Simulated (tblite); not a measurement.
Record of a relaxation.

Nitroaniline, C₆H₆N₂O₂.
Atom-mapped SMILES: `[NH2:1][c:2]1[cH:3][cH:4][c:5]([N+:6](=[O:7])[O-:8])[cH:9][cH:10]1` (hydrogens: H11, H12 on N1; H13 on C3; H14 on C4; H15 on C9; H16 on C10)
Bond orders are those of one Lewis drawing.

Computed with GFN2-xTB (tblite), gas phase: L-BFGS steps from a force-field or distance-geometry start until the largest atomic force falls under 0.01 eV/Å. 11 of its 50 geometries are shown.

Step 0: E = -808.7690 eV, largest atomic force 6.704 eV/Å
```
atom  x, y, z in Å  |  force x, y, z in eV/Å
N1     -2.835    0.012   -0.049   -0.392  -0.297   0.555
C2     -1.407    0.056   -0.025   -1.880  -1.098  -0.228
C3     -0.714   -1.143   -0.297   -0.136  -0.004   0.119
C4      0.667   -1.150   -0.291   -0.249  -1.742  -0.198
C5      1.373   -0.008    0.022    1.420  -0.311  -0.220
N6      2.814    0.004    0.038    4.141  -2.108  -0.383
O7      3.434    1.076    0.312   -1.848  -2.856  -0.748
O8      3.540   -1.155   -0.233   -3.951   5.277   1.217
C9      0.672    1.146    0.291   -0.206   1.530   0.365
C10    -0.716    1.210    0.288    0.678   0.060  -0.280
H11    -3.396    0.557   -0.748    0.969  -0.787   1.562
H12    -3.315   -0.603    0.684    0.903   1.229  -1.990
H13    -1.299   -2.050   -0.526    0.495   0.629   0.152
H14     1.197   -2.091   -0.508   -0.165   0.613   0.082
H15     1.248    2.037    0.520   -0.084  -0.048   0.053
H16    -1.271    2.113    0.510    0.304  -0.086  -0.057
```

Step 5: E = -809.9196 eV, largest atomic force 0.606 eV/Å
```
atom  x, y, z in Å  |  force x, y, z in eV/Å
N1     -2.808    0.017   -0.028   -0.170   0.057   0.164
C2     -1.428    0.030   -0.027    0.328  -0.005   0.004
C3     -0.712   -1.143   -0.284    0.001  -0.234   0.046
C4      0.663   -1.177   -0.279    0.229   0.112   0.038
C5      1.383   -0.015    0.010   -0.248   0.038   0.031
N6      2.817   -0.012    0.036    0.541  -0.261  -0.082
O7      3.396    1.028    0.298   -0.382  -0.013  -0.007
O8      3.413   -1.053   -0.210   -0.554   0.213   0.058
C9      0.684    1.160    0.288    0.080   0.153  -0.044
C10    -0.695    1.185    0.257   -0.001   0.203  -0.027
H11    -3.359    0.548   -0.667    0.066   0.404   0.094
H12    -3.302   -0.588    0.595   -0.005  -0.391  -0.195
H13    -1.273   -2.032   -0.518   -0.003  -0.164   0.025
H14     1.197   -2.083   -0.510    0.052  -0.058  -0.002
H15     1.249    2.051    0.529   -0.042  -0.040   0.004
H16    -1.234    2.093    0.497    0.108  -0.013  -0.108
```

Step 10: E = -810.0881 eV, largest atomic force 0.846 eV/Å
```
atom  x, y, z in Å  |  force x, y, z in eV/Å
N1     -2.784    0.059    0.057    0.186  -0.148   0.114
C2     -1.399    0.008   -0.021   -0.257   0.149   0.106
C3     -0.699   -1.192   -0.254   -0.189   0.301  -0.059
C4      0.680   -1.184   -0.266   -0.463  -0.115  -0.048
C5      1.351    0.002    0.013   -0.062  -0.129  -0.096
N6      2.764   -0.010    0.033   -0.426   0.087   0.074
O7      3.316    1.038    0.297    0.599  -0.124  -0.044
O8      3.289   -1.073   -0.212    0.842  -0.078  -0.011
C9      0.689    1.199    0.263   -0.257  -0.155   0.063
C10    -0.682    1.198    0.215   -0.084  -0.066   0.070
H11    -3.284    0.708   -0.535    0.120  -0.154   0.418
H12    -3.281   -0.751    0.413    0.180   0.176  -0.609
H13    -1.253   -2.095   -0.493    0.107   0.159   0.193
H14     1.231   -2.088   -0.504   -0.011   0.228   0.116
H15     1.256    2.077    0.539   -0.061  -0.076  -0.158
H16    -1.201    2.115    0.443   -0.225  -0.056  -0.129
```

Step 15: E = -810.2718 eV, largest atomic force 1.221 eV/Å
```
atom  x, y, z in Å  |  force x, y, z in eV/Å
N1     -2.767    0.034    0.147    0.256   0.902  -0.010
C2     -1.406    0.025    0.017   -0.444  -0.224  -0.066
C3     -0.736   -1.165   -0.243    0.468  -0.297   0.130
C4      0.631   -1.179   -0.261    0.497   0.276   0.039
C5      1.330   -0.008    0.000    0.626  -0.029   0.137
N6      2.767   -0.026    0.032    0.226   0.090  -0.052
O7      3.363    1.003    0.284   -0.326   0.313   0.086
O8      3.349   -1.066   -0.203   -0.284  -0.417  -0.082
C9      0.662    1.178    0.259    0.134   0.212  -0.122
C10    -0.701    1.210    0.211   -0.003  -0.139   0.033
H11    -3.228    0.797   -0.307   -0.318   0.313   0.145
H12    -3.231   -0.829    0.080   -0.539  -1.068  -0.245
H13    -1.245   -2.091   -0.412   -0.403  -0.139  -0.023
H14     1.228   -2.041   -0.467   -0.025  -0.480  -0.101
H15     1.228    2.056    0.484    0.243   0.349   0.017
H16    -1.253    2.111    0.367   -0.108   0.337   0.115
```

Step 20: E = -810.4080 eV, largest atomic force 0.378 eV/Å
```
atom  x, y, z in Å  |  force x, y, z in eV/Å
N1     -2.780   -0.002    0.145   -0.118  -0.057  -0.355
C2     -1.417    0.008    0.034    0.008   0.108  -0.035
C3     -0.708   -1.173   -0.207   -0.052  -0.076   0.039
C4      0.666   -1.171   -0.247   -0.171  -0.127   0.071
C5      1.369    0.005    0.008   -0.260  -0.113  -0.043
N6      2.792   -0.021    0.028   -0.133  -0.007   0.036
O7      3.371    1.018    0.286    0.123  -0.123  -0.052
O8      3.333   -1.088   -0.203    0.155   0.190   0.023
C9      0.673    1.190    0.239   -0.057   0.134   0.010
C10    -0.702    1.198    0.213    0.031   0.049   0.021
H11    -3.256    0.853   -0.111    0.018  -0.176   0.199
H12    -3.238   -0.855   -0.155    0.030   0.235   0.070
H13    -1.282   -2.075   -0.362    0.167  -0.090  -0.039
H14     1.206   -2.078   -0.458    0.100  -0.064   0.008
H15     1.234    2.088    0.441    0.013   0.075  -0.059
H16    -1.266    2.111    0.337    0.145   0.044   0.105
```

Step 24: E = -810.4385 eV, largest atomic force 0.170 eV/Å
```
atom  x, y, z in Å  |  force x, y, z in eV/Å
N1     -2.777   -0.012    0.097   -0.076   0.016  -0.123
C2     -1.417    0.011    0.028    0.020  -0.041  -0.041
C3     -0.711   -1.181   -0.191    0.002  -0.010  -0.077
C4      0.660   -1.187   -0.229    0.038   0.069   0.015
C5      1.356    0.002    0.009    0.133   0.000   0.027
N6      2.784   -0.018    0.030    0.038  -0.007  -0.034
O7      3.377    1.014    0.281   -0.135   0.087   0.008
O8      3.340   -1.075   -0.201   -0.010  -0.105  -0.026
C9      0.674    1.200    0.232   -0.014  -0.126   0.003
C10    -0.700    1.202    0.216   -0.033  -0.010   0.010
H11    -3.275    0.856   -0.021    0.012  -0.057   0.071
H12    -3.250   -0.845   -0.223    0.055   0.145   0.056
H13    -1.270   -2.090   -0.355    0.032  -0.036  -0.003
H14     1.210   -2.093   -0.451   -0.022   0.123   0.116
H15     1.236    2.106    0.417   -0.030  -0.103  -0.066
H16    -1.246    2.122    0.349   -0.010   0.055   0.064
```

Step 29: E = -810.4501 eV, largest atomic force 0.097 eV/Å
```
atom  x, y, z in Å  |  force x, y, z in eV/Å
N1     -2.777   -0.007    0.054   -0.016   0.017   0.007
C2     -1.419    0.010    0.018    0.000   0.009  -0.028
C3     -0.710   -1.182   -0.197   -0.013   0.004  -0.029
C4      0.661   -1.185   -0.218    0.008  -0.027  -0.014
C5      1.362   -0.003    0.012   -0.027  -0.006  -0.005
N6      2.787   -0.019    0.027    0.003   0.004   0.001
O7      3.367    1.021    0.276    0.005   0.016  -0.015
O8      3.348   -1.076   -0.204   -0.012   0.026  -0.004
C9      0.672    1.189    0.230    0.007   0.028  -0.009
C10    -0.702    1.199    0.221   -0.006  -0.011  -0.001
H11    -3.288    0.857    0.046    0.020   0.034   0.008
H12    -3.257   -0.831   -0.261   -0.025  -0.011   0.015
H13    -1.258   -2.099   -0.352   -0.003   0.006  -0.031
H14     1.212   -2.088   -0.423    0.042  -0.056   0.067
H15     1.232    2.096    0.390    0.028   0.015   0.017
H16    -1.236    2.127    0.368   -0.010  -0.048   0.019
```

Step 34: E = -810.4539 eV, largest atomic force 0.044 eV/Å
```
atom  x, y, z in Å  |  force x, y, z in eV/Å
N1     -2.777    0.002    0.039    0.024   0.005   0.002
C2     -1.419    0.009    0.002    0.007  -0.015   0.006
C3     -0.710   -1.184   -0.215    0.011  -0.009   0.018
C4      0.663   -1.191   -0.217    0.000   0.008   0.037
C5      1.359   -0.005    0.010    0.016   0.018  -0.013
N6      2.783   -0.015    0.025   -0.005   0.006  -0.011
O7      3.358    1.030    0.269    0.017  -0.009  -0.009
O8      3.347   -1.069   -0.207    0.032   0.006   0.005
C9      0.672    1.188    0.227   -0.008  -0.008  -0.004
C10    -0.701    1.195    0.221    0.008   0.004  -0.014
H11    -3.283    0.870    0.050    0.032  -0.011   0.007
H12    -3.271   -0.827   -0.239   -0.016   0.002  -0.008
H13    -1.255   -2.103   -0.370   -0.029   0.003  -0.033
H14     1.225   -2.098   -0.385   -0.041   0.005   0.006
H15     1.239    2.092    0.392   -0.024  -0.008   0.012
H16    -1.238    2.116    0.387   -0.023   0.003  -0.001
```

Step 39: E = -810.4549 eV, largest atomic force 0.019 eV/Å
```
atom  x, y, z in Å  |  force x, y, z in eV/Å
N1     -2.775    0.002    0.035   -0.004  -0.016  -0.002
C2     -1.418    0.006    0.000    0.001   0.000   0.006
C3     -0.709   -1.186   -0.214   -0.003  -0.002  -0.003
C4      0.663   -1.192   -0.210   -0.003  -0.005  -0.008
C5      1.361   -0.005    0.009    0.000  -0.012   0.014
N6      2.786   -0.013    0.022    0.005   0.001   0.002
O7      3.361    1.032    0.265   -0.007   0.010  -0.011
O8      3.353   -1.066   -0.206   -0.007  -0.003  -0.001
C9      0.671    1.188    0.225    0.004  -0.005   0.003
C10    -0.701    1.193    0.219    0.000  -0.001   0.008
H11    -3.277    0.871    0.063    0.002   0.010  -0.002
H12    -3.276   -0.822   -0.247    0.007   0.017   0.004
H13    -1.259   -2.100   -0.379    0.010  -0.003  -0.006
H14     1.220   -2.102   -0.375    0.001  -0.002   0.002
H15     1.236    2.092    0.393   -0.008   0.008   0.003
H16    -1.243    2.112    0.389    0.001   0.003  -0.009
```

Step 44: E = -810.4551 eV, largest atomic force 0.017 eV/Å
```
atom  x, y, z in Å  |  force x, y, z in eV/Å
N1     -2.775    0.002    0.037   -0.004   0.016   0.005
C2     -1.418    0.005    0.001   -0.001  -0.002  -0.004
C3     -0.709   -1.187   -0.215    0.002  -0.001   0.001
C4      0.663   -1.193   -0.210    0.005   0.000   0.011
C5      1.361   -0.006    0.012   -0.002   0.005   0.000
N6      2.785   -0.013    0.022    0.000   0.000  -0.002
O7      3.359    1.034    0.260    0.003   0.000  -0.008
O8      3.352   -1.066   -0.206    0.004   0.002   0.004
C9      0.671    1.187    0.227   -0.003   0.003   0.011
C10    -0.701    1.192    0.220   -0.004  -0.002  -0.001
H11    -3.273    0.874    0.061   -0.003  -0.007  -0.001
H12    -3.276   -0.821   -0.245   -0.010  -0.002  -0.005
H13    -1.257   -2.102   -0.383   -0.002  -0.002  -0.002
H14     1.219   -2.103   -0.373    0.005  -0.002  -0.007
H15     1.233    2.093    0.395    0.006  -0.004  -0.002
H16    -1.243    2.111    0.386    0.004  -0.002  -0.002
```

Step 49: E = -810.4551 eV, largest atomic force 0.010 eV/Å
```
atom  x, y, z in Å  |  force x, y, z in eV/Å
N1     -2.775    0.003    0.036    0.004  -0.009  -0.002
C2     -1.418    0.005    0.001    0.000   0.000   0.004
C3     -0.709   -1.187   -0.215   -0.001   0.001   0.002
C4      0.664   -1.194   -0.208   -0.002   0.003  -0.005
C5      1.361   -0.007    0.015    0.002  -0.001   0.002
N6      2.785   -0.013    0.022   -0.003   0.001   0.001
O7      3.360    1.036    0.255    0.000   0.001  -0.006
O8      3.353   -1.065   -0.205    0.001  -0.001   0.004
C9      0.671    1.186    0.230    0.001  -0.002  -0.007
C10    -0.702    1.191    0.221    0.003   0.000   0.000
H11    -3.273    0.874    0.064   -0.001   0.006  -0.002
H12    -3.279   -0.818   -0.248   -0.001  -0.001  -0.002
H13    -1.256   -2.102   -0.385   -0.001   0.001   0.002
H14     1.220   -2.103   -0.373   -0.001   0.006   0.001
H15     1.233    2.092    0.395    0.002  -0.005   0.005
H16    -1.243    2.111    0.384   -0.003   0.000   0.003
```

Problem. Summarise the path.

Solution. The energy falls by 162.69 kJ/mol from step 0 to step 49; nine tenths of that is first reached at step 16. It falls at every step. The largest force goes from 6.704 to 0.010 eV/Å. Among the bonds N6–O8 changes most, from 1.395 to 1.218 Å; the atoms move by 0.342 Å rms after alignment.

Problem. Follow the three bonds and two angles with the largest change from start to end.

Solution. 
```csv
step,E above end (kJ/mol),largest force (eV/Å),N6–O8 (Å),N1–C2 (Å),N1–H12 (Å),O7–N6–O8 (°),C5–C9–C10 (°)
0,162.69,6.704,1.395,1.429,1.070,119.3,123.1
2,64.90,3.055,1.180,1.402,1.001,124.9,121.8
4,55.55,0.722,1.222,1.387,1.000,122.8,121.6
6,48.47,0.497,1.219,1.381,1.000,123.2,120.0
9,39.61,0.910,1.209,1.388,1.010,126.9,118.1
11,30.26,0.626,1.216,1.384,1.012,126.3,118.1
13,21.21,0.616,1.223,1.368,1.008,122.9,118.6
15,17.69,1.221,1.214,1.366,0.982,122.0,119.7
17,10.68,0.450,1.215,1.368,1.014,124.1,119.3
19,6.23,0.338,1.217,1.368,1.011,125.7,119.9
21,3.52,0.366,1.218,1.367,1.000,124.2,120.0
23,2.25,0.179,1.217,1.365,1.010,123.5,119.5
26,0.90,0.203,1.217,1.360,1.006,124.1,119.6
28,0.59,0.111,1.218,1.359,1.004,124.2,120.0
30,0.41,0.075,1.218,1.358,1.004,124.0,120.0
32,0.25,0.071,1.218,1.358,1.004,124.1,119.8
34,0.12,0.044,1.218,1.358,1.004,124.2,119.7
36,0.06,0.042,1.218,1.358,1.005,124.1,119.8
38,0.03,0.030,1.218,1.358,1.005,124.0,119.8
40,0.02,0.016,1.218,1.357,1.004,124.1,119.8
43,0.01,0.022,1.218,1.357,1.004,124.1,119.8
45,0.01,0.011,1.218,1.357,1.004,124.1,119.8
47,0.00,0.011,1.218,1.357,1.004,124.1,119.8
49,0.00,0.010,1.218,1.357,1.004,124.1,119.8
```

Hardware: Arm Neoverse V2, one thread, on a shared host.
